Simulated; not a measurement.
**CsCl-type TlBr: Voigt–Reuss–Hill shear modulus by level of theory**

No measured value is used here.

```json
[
 {"level (code)": "LDA", "value (GPa)": "13.1", "cell (Å³/atom)": "28.32"},
 {"level (code)": "PBE", "value (GPa)": "7.36", "cell (Å³/atom)": "33.28"},
 {"level (code)": "PBEsol", "value (GPa)": "11.0", "cell (Å³/atom)": "30.00"},
 {"level (code)": "HSE06", "value (GPa)": "7.96", "cell (Å³/atom)": "32.84"},
 {"level (code)": "PBE0", "value (GPa)": "8.33", "cell (Å³/atom)": "32.69"}
]
```

Density-functional levels without +SOC have no spin–orbit coupling. Each level is taken at its own relaxed cell. The program's density-functional and Hartree–Fock values are scalar-relativistic unless marked +SOC, with PAW data made under PBE.

The program is a first-principles code.
